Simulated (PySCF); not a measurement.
## XPS shifts beside NMR shieldings

C3H4F2.
Z-matrix (Å and degrees, PBE0-D3(BJ)/def2-SVP geometry), rows numbered from 1:
```
C 
C   1  1.4798
F   2  1.3384  1  114.96
C   2  1.3327  1  127.13  3  -179.76
F   4  1.3335  2  121.00  1    -0.25
H   1  1.1017  2  110.57  3   -59.30
H   1  1.0968  2  110.22  3  -179.92
H   1  1.1017  2  110.41  3    59.57
H   4  1.0920  2  123.85  1   179.73
```

Binding energies: PySCF 2.14.0, delta-SCF UKS SCAN, pcX-2 on the ionised atom, pcseg-1 elsewhere, spin-free X2C. Shieldings: GIAO HF/pcSseg-2, non-relativistic, same geometry.

| atom | isotropic shielding (ppm) |
| --- | --- |
| C1 | 178.7 |
| C2 | 29.4 |
| C4 | 45.3 |

What are the C 1s binding energies of these atoms?

| atom | environment | C 1s (eV) | isotropic shielding (ppm) |
| --- | --- | --- | --- |
| C1 | allylic carbon | 291.54 | 178.7 |
| C4 | vinylic C–F carbon | 292.78 | 45.3 |
| C2 | vinylic C–F carbon | 293.15 | 29.4 |

Among the listed atoms, is the one with the highest binding energy also the least shielded?

Yes: C2 has both (293.15 eV, 29.4 ppm).

By binding energy: C1 < C4 < C2. By shielding: C2 < C4 < C1.

Geometry: PBE0-D3(BJ)/def2-SVP; no solvent, vibrations or thermal averaging.

Of two timed runs behind this (inputs of 9 atoms), the shorter needed 11 s of wall time and the longer 25 s, on one thread (processor not recorded). Among them: HF/pcSseg-2 NMR shielding, 11 s.
